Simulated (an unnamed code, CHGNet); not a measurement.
For α-phase B, the machine-learned potential CHGNet 0.3.0 (trained on PBE and PBE+U data) gives:

- lattice constant a: 4.914 Å
- lattice parameter c: 12.579 Å

Problem. What does r²SCAN+rVV10 in the unnamed code (plane waves, PAW) give for the same quantities?

Solution. 
- lattice constant a: 4.895 Å (drops by 0.4 %)
- lattice parameter c: 12.505 Å (falls by 0.6 %)

Changes are worked out from the printed values.

Unless a cell is named, each level is at its own relaxed cell (CHGNet 0.3.0 7.31, r²SCAN+rVV10 7.21 Å³/atom).

The unnamed code's density-functional and Hartree–Fock values are scalar-relativistic unless marked +SOC, with PAW data made under PBE.

The unnamed code is an electronic-structure program.
